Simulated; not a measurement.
Consider the substitution at a C–C bond: `C#CCCC` + CH₃OH → `C#CCOC` + `CC`.

Calculated with an electronic-structure code (gas phase, PBE0-D4/def2-TZVP geometries, no zero-point term in ΔE). CBS: MP2 limit from def2 TZ/QZ plus the TZ coupled-cluster correction, frozen cores. This one scheme is used for every species. DFT in def2-TZVPP. Each species was taken in one conformer, which may not be the lowest.

```csv
species,ωB97M-V energy (Eh)
`C#CCCC`,-195.24957
CH₃OH,-115.71773
`C#CCOC`,-231.15612
`CC`,-79.79461
```

Task: Work out ΔE.

Result: ΔE = (-231.15612) + (-79.79461) − (-195.24957) − (-115.71773) = 0.01657 Eh = +10.4 kcal/mol. CCSD(T)/CBS gives +11.5 kcal/mol.

Largest T1 diagnostic among the species: 0.011.

In def2-TZVPP, CCSD(T) changes the Hartree–Fock value by +1.5 kcal/mol (the triples alone add −0.0 kcal/mol) and MP2 changes it by +2.7 kcal/mol. From PBE to PBE0 (25 % exact exchange), in def2-TZVPP and without D4, ΔE moves by +0.9 kcal/mol.

Wall times of runs on species here (6 to 13 atoms): PBE0-D4/def2-TZVPP single point (4 runs), 0.65 to 2.7 s each; PBE0-D4/def2-TZVP vibrational analysis (4 runs), 20 s to 2.6 min each. They ran on 2 to 4 threads of Arm Neoverse V1 (where recorded). Some hosts were shared, and the program was a development build.
